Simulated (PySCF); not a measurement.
Gas-phase reaction: 2 SiH4 + 4 CH3CHO (ethanal) → 2 (CH3)3SiOH + CH3COOH

Method: PySCF energies plus ideal-gas RRHO corrections (1 bar). † marks an energy on the PBE0/def2-TZVP geometry and frequencies; other levels use their own. MP2 and CCSD(T) freeze the core. 6-31G* has spherical d functions here. All species are closed-shell singlets. B3LYP is the form with VWN-RPA correlation. MP2 isn't extrapolated to the basis-set limit; its ΔH°(298 K) is -701.0 kJ in def2-SVP and -830.3 kJ in def2-TZVPP. CCSD(T) isn't extrapolated to the basis-set limit. The harmonic model lacks anharmonicity and excited electronic states, which grow with temperature; levels with a mode under 35 cm⁻¹ are left out. Internal rotation in CH3CHO (ethanal), (CH3)3SiOH, CH3COOH is treated as a harmonic vibration of one conformer, which makes the entropy rough.

```
level              ΔE electronic, kJ  ΔH°(298 K), kJ  ΔS°(298 K), J/K  ΔG°(600 K), kJ
-----------------  -----------------  --------------  ---------------  --------------
B3LYP/def2-TZVP†                -754            -689             -427            -439
CCSD(T)/def2-SVP†               -705            -640             -427            -389
HF/6-31G*                       -667            -606             -439            -349
MP2/def2-SVP†                   -766            -701             -427            -450
MP2/def2-TZVPP†                 -895            -830             -427            -580
PBE/def2-SVP                    -736            -670             -425            -421
PBE/def2-TZVP†                  -791            -726             -427            -475
PBE0/def2-TZVP                  -843            -779             -427            -528
```
ΔH° is lowest at MP2/def2-TZVPP† and highest at HF/6-31G*. No reference value is set beside these.
